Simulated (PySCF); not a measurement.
# NH3: NMR shifts at several levels of theory, part 2 of 2

PySCF 2.14.0. Atoms count from 0.

## (8) Nuclear shieldings: LC-wPBE/def2-SVPD

The job: settings as JSON, then the geometry in Å.

```
{"job": {"kind": "nmr", "xc": "LC-wPBE", "basis": "def2-SVPD", "pop": false}, "charge": 0, "multiplicity": 1}
N      0.005567     0.002694     0.269341
H      0.924501    -0.196064    -0.106804
H     -0.630350    -0.700539    -0.086466
H     -0.289484     0.898682    -0.098925
```

Level: GIAO LC-wPBE/def2-SVPD NMR shielding, non-relativistic, gas phase.

Log:

```text
coarse grid: 2928 points
cycle   1  E = -56.4666048581  dE = -1.391e-01  |g| = 2.998e-01  |ddm| = 1.805e+00
cycle   2  E = -56.4770333736  dE = -1.043e-02  |g| = 2.375e-01  |ddm| = 7.642e-01
cycle   3  E = -56.4882690441  dE = -1.124e-02  |g| = 2.135e-02  |ddm| = 2.201e-01
cycle   4  E = -56.4883921135  dE = -1.231e-04  |g| = 4.692e-03  |ddm| = 4.868e-02
cycle   5  E = -56.4884054109  dE = -1.330e-05  |g| = 7.706e-04  |ddm| = 2.937e-02
cycle   6  E = -56.4884059542  dE = -5.433e-07  |g| = 1.233e-04  |ddm| = 8.916e-03
final grid: 27112 points
cycle   7  E = -56.4918507568  dE = -5.701e-06  |g| = 3.940e-03  |ddm| = 1.050e-02
cycle   8  E = -56.4918521757  dE = -1.419e-06  |g| = 3.588e-03  |ddm| = 7.379e-03
cycle   9  E = -56.4918542778  dE = -2.102e-06  |g| = 1.038e-04  |ddm| = 3.160e-03
cycle  10  E = -56.4918542845  dE = -6.759e-09  |g| = 2.201e-05  |ddm| = 3.890e-04
cycle  11  E = -56.4918542849  dE = -4.209e-10  |g| = 5.314e-06  |ddm| = 1.102e-04
converged SCF energy = -56.4918542849

GIAO shielding tensors (ppm)
atom      isotropic    diamagn.    paramagn.     s11        s22        s33       span
  0 N      271.350     295.770     -24.421    243.860    285.086    285.103     41.244
  1 H       31.705      29.737       1.968     26.099     27.186     41.832     15.733
  2 H       31.702      29.737       1.965     26.097     27.182     41.827     15.730
  3 H       31.703      29.737       1.965     26.098     27.183     41.828     15.731
```

It took 0.69 s on 1 thread of Intel Xeon at 2.30GHz, shared host.

This run: δ N0 0.0, H1 0.22 ppm (means over like atoms).

## (9) NMR shieldings: HSE06/def2-SVPD

The job: settings as JSON, then the geometry in Å.

```
{"job": {"kind": "nmr", "xc": "HSE06", "basis": "def2-SVPD", "pop": false}, "charge": 0, "multiplicity": 1}
N      0.005567     0.002694     0.269341
H      0.924501    -0.196064    -0.106804
H     -0.630350    -0.700539    -0.086466
H     -0.289484     0.898682    -0.098925
```

Method: GIAO HSE06/def2-SVPD NMR shielding, non-relativistic, gas phase.

Log:

```text
coarse grid: 2928 points
cycle   1  E = -56.4259034124  dE = -8.883e-02  |g| = 3.584e-01  |ddm| = 1.818e+00
cycle   2  E = -56.3936451423  dE =  3.226e-02  |g| = 5.211e-01  |ddm| = 1.124e+00
cycle   3  E = -56.4554100297  dE = -6.176e-02  |g| = 1.489e-02  |ddm| = 5.832e-01
cycle   4  E = -56.4554615629  dE = -5.153e-05  |g| = 2.546e-03  |ddm| = 1.279e-02
cycle   5  E = -56.4554625050  dE = -9.421e-07  |g| = 2.455e-04  |ddm| = 3.151e-03
final grid: 27112 points
cycle   6  E = -56.4580351907  dE = -4.256e-06  |g| = 4.480e-03  |ddm| = 1.888e-02
cycle   7  E = -56.4580310382  dE =  4.152e-06  |g| = 6.521e-03  |ddm| = 1.141e-02
cycle   8  E = -56.4580399537  dE = -8.915e-06  |g| = 6.468e-05  |ddm| = 6.933e-03
cycle   9  E = -56.4580399546  dE = -8.812e-10  |g| = 1.805e-05  |ddm| = 1.017e-04
converged SCF energy = -56.4580399546

GIAO shielding tensors (ppm)
atom      isotropic    diamagn.    paramagn.     s11        s22        s33       span
  0 N      268.832     297.223     -28.391    239.916    283.282    283.299     43.383
  1 H       31.770      29.863       1.907     26.252     27.262     41.797     15.545
  2 H       31.767      29.863       1.904     26.250     27.259     41.793     15.543
  3 H       31.768      29.863       1.905     26.251     27.259     41.794     15.543
```

It took 0.66 s on 1 thread of Intel Xeon at 2.30GHz, shared host.

This run: δ N0 0.0, H1 0.11 ppm (means over like atoms).

## (10) Shielding tensors: revPBE/def2-SVPD

The job: settings as JSON, then the geometry in Å.

```
{"job": {"kind": "nmr", "xc": "revPBE", "basis": "def2-SVPD", "pop": false}, "charge": 0, "multiplicity": 1}
N      0.005567     0.002694     0.269341
H      0.924501    -0.196064    -0.106804
H     -0.630350    -0.700539    -0.086466
H     -0.289484     0.898682    -0.098925
```

With the program's defaults for keys left out, this is: GIAO revPBE/def2-SVPD NMR shielding, non-relativistic, gas phase.

Log:

```text
coarse grid: 2928 points
cycle   1  E = -56.4609862399  dE = -6.412e-02  |g| = 4.309e-01  |ddm| = 1.849e+00
cycle   2  E = -56.3454552308  dE =  1.155e-01  |g| = 8.193e-01  |ddm| = 1.287e+00
cycle   3  E = -56.5041778523  dE = -1.587e-01  |g| = 1.551e-02  |ddm| = 7.345e-01
cycle   4  E = -56.5042329487  dE = -5.510e-05  |g| = 4.883e-03  |ddm| = 1.869e-02
cycle   5  E = -56.5042382947  dE = -5.346e-06  |g| = 5.200e-04  |ddm| = 4.696e-03
final grid: 27112 points
cycle   6  E = -56.5050425627  dE = -1.086e-06  |g| = 8.596e-03  |ddm| = 3.117e-02
cycle   7  E = -56.5050051381  dE =  3.742e-05  |g| = 1.563e-02  |ddm| = 2.238e-02
cycle   8  E = -56.5050585814  dE = -5.344e-05  |g| = 2.406e-04  |ddm| = 1.579e-02
cycle   9  E = -56.5050585945  dE = -1.310e-08  |g| = 1.562e-05  |ddm| = 3.798e-04
cycle  10  E = -56.5050585946  dE = -7.437e-11  |g| = 1.844e-06  |ddm| = 3.162e-05
converged SCF energy = -56.5050585946

GIAO shielding tensors (ppm)
atom      isotropic    diamagn.    paramagn.     s11        s22        s33       span
  0 N      266.620     297.104     -30.484    236.222    281.810    281.827     45.605
  1 H       31.966      30.114       1.853     26.635     27.654     41.611     14.976
  2 H       31.963      30.114       1.849     26.633     27.651     41.606     14.973
  3 H       31.964      30.114       1.850     26.634     27.651     41.607     14.974
```

It took 0.49 s on 1 thread of Intel Xeon at 2.30GHz, shared host.

This run: δ N0 0.0, H1 -0.05 ppm (means over like atoms).

## (11) NMR shieldings: OLYP/def2-SVPD

The job: settings as JSON, then the geometry in Å.

```
{"job": {"kind": "nmr", "xc": "OLYP", "basis": "def2-SVPD", "pop": false}, "charge": 0, "multiplicity": 1}
N      0.005567     0.002694     0.269341
H      0.924501    -0.196064    -0.106804
H     -0.630350    -0.700539    -0.086466
H     -0.289484     0.898682    -0.098925
```

Method: GIAO OLYP/def2-SVPD NMR shielding, non-relativistic, gas phase.

Log:

```text
coarse grid: 2928 points
cycle   1  E = -56.4592705074  dE = -6.628e-02  |g| = 4.359e-01  |ddm| = 1.827e+00
cycle   2  E = -56.3309685163  dE =  1.283e-01  |g| = 8.431e-01  |ddm| = 1.102e+00
cycle   3  E = -56.5039725408  dE = -1.730e-01  |g| = 1.531e-02  |ddm| = 6.634e-01
cycle   4  E = -56.5040271360  dE = -5.460e-05  |g| = 5.153e-03  |ddm| = 5.894e-02
cycle   5  E = -56.5040331032  dE = -5.967e-06  |g| = 4.787e-04  |ddm| = 6.887e-03
final grid: 27112 points
cycle   6  E = -56.5021013158  dE = -8.871e-06  |g| = 6.447e-03  |ddm| = 4.375e-02
cycle   7  E = -56.5020802671  dE =  2.105e-05  |g| = 1.165e-02  |ddm| = 1.467e-02
cycle   8  E = -56.5021107187  dE = -3.045e-05  |g| = 2.984e-04  |ddm| = 1.094e-02
cycle   9  E = -56.5021107388  dE = -2.010e-08  |g| = 2.133e-05  |ddm| = 4.651e-04
cycle  10  E = -56.5021107389  dE = -1.280e-10  |g| = 1.703e-06  |ddm| = 4.383e-05
converged SCF energy = -56.5021107389

GIAO shielding tensors (ppm)
atom      isotropic    diamagn.    paramagn.     s11        s22        s33       span
  0 N      266.956     301.209     -34.254    236.110    282.370    282.387     46.277
  1 H       31.925      30.554       1.371     26.605     27.588     41.581     14.977
  2 H       31.922      30.556       1.366     26.603     27.585     41.577     14.974
  3 H       31.922      30.555       1.367     26.604     27.585     41.578     14.975
```

Wall time 0.48 s (1 thread of Intel Xeon at 2.30GHz, shared host).

This run: δ N0 0.0, H1 0.01 ppm (means over like atoms).

## (12) Nuclear shieldings: HCTH407/def2-SVPD

The job: settings as JSON, then the geometry in Å.

```
{"job": {"kind": "nmr", "xc": "HCTH407", "basis": "def2-SVPD", "pop": false}, "charge": 0, "multiplicity": 1}
N      0.005567     0.002694     0.269341
H      0.924501    -0.196064    -0.106804
H     -0.630350    -0.700539    -0.086466
H     -0.289484     0.898682    -0.098925
```

Level: GIAO HCTH407/def2-SVPD NMR shielding, non-relativistic, gas phase.

Log:

```text
coarse grid: 2928 points
cycle   1  E = -56.4802963985  dE = -6.718e-02  |g| = 4.493e-01  |ddm| = 1.825e+00
cycle   2  E = -56.3589547159  dE =  1.213e-01  |g| = 8.381e-01  |ddm| = 1.579e+00
cycle   3  E = -56.5273180736  dE = -1.684e-01  |g| = 1.543e-02  |ddm| = 9.497e-01
cycle   4  E = -56.5273816935  dE = -6.362e-05  |g| = 4.874e-03  |ddm| = 3.805e-02
cycle   5  E = -56.5273869224  dE = -5.229e-06  |g| = 7.489e-04  |ddm| = 9.920e-03
final grid: 27112 points
cycle   6  E = -56.5283191816  dE = -1.581e-05  |g| = 1.746e-03  |ddm| = 2.940e-02
cycle   7  E = -56.5283181903  dE =  9.913e-07  |g| = 2.770e-03  |ddm| = 5.520e-03
cycle   8  E = -56.5283198901  dE = -1.700e-06  |g| = 2.707e-04  |ddm| = 3.059e-03
cycle   9  E = -56.5283199060  dE = -1.585e-08  |g| = 3.252e-05  |ddm| = 4.649e-04
cycle  10  E = -56.5283199063  dE = -2.809e-10  |g| = 2.369e-06  |ddm| = 3.797e-05
converged SCF energy = -56.5283199063

GIAO shielding tensors (ppm)
atom      isotropic    diamagn.    paramagn.     s11        s22        s33       span
  0 N      267.051     297.059     -30.008    236.929    282.105    282.121     45.192
  1 H       31.863      30.169       1.693     26.492     27.495     41.600     15.108
  2 H       31.860      30.171       1.689     26.491     27.492     41.596     15.105
  3 H       31.860      30.170       1.690     26.491     27.493     41.597     15.106
```

It took 0.5 s on 1 thread of Intel Xeon at 2.30GHz, shared host.

In short: δ N0 0.0, H1 0.00 ppm (means over like atoms).

## (13) NMR shieldings: wB97X/def2-SVPD

The job: settings as JSON, then the geometry in Å.

```
{"job": {"kind": "nmr", "xc": "wB97X", "basis": "def2-SVPD", "pop": false}, "charge": 0, "multiplicity": 1}
N      0.005567     0.002694     0.269341
H      0.924501    -0.196064    -0.106804
H     -0.630350    -0.700539    -0.086466
H     -0.289484     0.898682    -0.098925
```

With the program's defaults for keys left out, this is: GIAO wB97X/def2-SVPD NMR shielding, non-relativistic, gas phase.

Log:

```text
coarse grid: 2928 points
cycle   1  E = -56.4798535671  dE = -1.363e-01  |g| = 2.912e-01  |ddm| = 1.835e+00
cycle   2  E = -56.4891037018  dE = -9.250e-03  |g| = 2.415e-01  |ddm| = 8.161e-01
cycle   3  E = -56.5009054313  dE = -1.180e-02  |g| = 1.935e-02  |ddm| = 2.253e-01
cycle   4  E = -56.5010139310  dE = -1.085e-04  |g| = 4.800e-03  |ddm| = 5.784e-02
cycle   5  E = -56.5010268079  dE = -1.288e-05  |g| = 7.555e-04  |ddm| = 3.595e-02
cycle   6  E = -56.5010273453  dE = -5.375e-07  |g| = 1.248e-04  |ddm| = 1.089e-02
final grid: 27112 points
cycle   7  E = -56.5045724358  dE = -8.702e-06  |g| = 2.455e-03  |ddm| = 2.753e-02
cycle   8  E = -56.5045728417  dE = -4.059e-07  |g| = 2.222e-03  |ddm| = 4.267e-03
cycle   9  E = -56.5045738397  dE = -9.980e-07  |g| = 1.098e-04  |ddm| = 3.122e-03
cycle  10  E = -56.5045738522  dE = -1.253e-08  |g| = 3.026e-05  |ddm| = 1.649e-03
cycle  11  E = -56.5045738536  dE = -1.382e-09  |g| = 7.770e-06  |ddm| = 5.499e-04
cycle  12  E = -56.5045738537  dE = -5.910e-11  |g| = 1.144e-06  |ddm| = 9.004e-05
converged SCF energy = -56.5045738537

GIAO shielding tensors (ppm)
atom      isotropic    diamagn.    paramagn.     s11        s22        s33       span
  0 N      270.305     292.378     -22.073    242.671    284.114    284.129     41.458
  1 H       31.769      29.517       2.252     26.192     27.255     41.861     15.669
  2 H       31.766      29.518       2.249     26.191     27.252     41.857     15.666
  3 H       31.767      29.518       2.249     26.191     27.252     41.858     15.667
```

Run time: 0.51 s. Hardware: 1 thread of Intel Xeon at 2.30GHz, shared host.

This run: δ N0 0.0, H1 0.21 ppm (means over like atoms).

## (14) Side by side: NMR shifts

Isotropic shieldings (ppm), means over like atoms, with basis size and wall time:

| run | H1 | N0 | functions | time |
| --- | --- | --- | --- | --- |
| mPW1PW91/def2-SVPD | 31.79 | 268.2 | 44 | 0.65 s |
| WP04/def2-SVPD | 31.83 | 256.2 | 44 | 0.43 s |
| B97-2/def2-SVPD | 31.86 | 267.2 | 44 | 0.43 s |
| BHandHLYP/def2-SVPD | 31.72 | 267.8 | 44 | 0.39 s |
| CAM-B3LYP/def2-SVPD | 31.69 | 269.5 | 44 | 0.49 s |
| wB97X-D/def2-SVPD | 31.78 | 268.5 | 44 | 0.5 s |
| LC-wPBE/def2-SVPD | 31.70 | 271.3 | 44 | 0.69 s |
| HSE06/def2-SVPD | 31.77 | 268.8 | 44 | 0.66 s |
| revPBE/def2-SVPD | 31.96 | 266.6 | 44 | 0.49 s |
| OLYP/def2-SVPD | 31.92 | 267.0 | 44 | 0.48 s |
| HCTH407/def2-SVPD | 31.86 | 267.1 | 44 | 0.5 s |
| wB97X/def2-SVPD | 31.77 | 270.3 | 44 | 0.51 s |

## (15) Results

The summary covers parts 1 to 2.

```
                                                                   quantity               value
1H shifts against TMS (mPW1PW91/def2-SVPD, means over atoms taken as alike)            0.14 ppm
                                       shieldings of N (mPW1PW91/def2-SVPD)        N0 268.2 ppm
                                               range of the shielding of N0  256.2 to 271.3 ppm
```

Single values in the summary come from the first run of each kind that ended normally (mPW1PW91/def2-SVPD), which need not be the best level. At mPW1PW91/def2-SVPD: The largest span, 43 ppm, is at N0, where the paramagnetic term is -31 ppm. In ppm, N0 moves most: its shielding spreads over 15.2 ppm, from 256.2 (WP04/def2-SVPD) to 271.3 (LC-wPBE/def2-SVPD).
